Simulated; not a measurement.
**Bulk modulus B0 of 1T (CdI2-type) PtSe₂ at several levels of theory**

No measured value is used here.

```
level (code)            value (GPa)  cell (Å³/atom)
----------------------  -----------  --------------
LDA                   64.5           19.24
PBEsol                46.6           19.83
PBEsol+SOC            44.1           19.89
RPBE                  1.10           32.43
PBE-D3(BJ)            59.2           19.79
PBE-D4                59.1           19.81
PBEsol-D3(BJ)         82.7           18.71
rVV10                 39.2           21.80
r²SCAN                10.3           23.26
r²SCAN+SOC            10.5           23.30
r²SCAN-D4             19.9           21.59
r²SCAN+rVV10          21.2           21.23
```

Density-functional levels without +SOC have no spin–orbit coupling. LDA: LDA has no dispersion term either, though it tends to give short spacings of layers, chains or molecules. PBEsol, PBEsol+SOC, RPBE, r²SCAN, r²SCAN+SOC: the cell comes from a level without a dispersion term, which matters for the spacing of layers, chains or molecules. RPBE, r²SCAN, r²SCAN+SOC: for a layered or molecular solid the relaxed cell lies over 5 % above the published volume, where the minimum can be shallow. Each level is taken at its own relaxed cell. Cutoffs differ between the levels. The program's density-functional and Hartree–Fock values are scalar-relativistic unless marked +SOC, with PAW data made under PBE.

The program is a code for electronic structure.
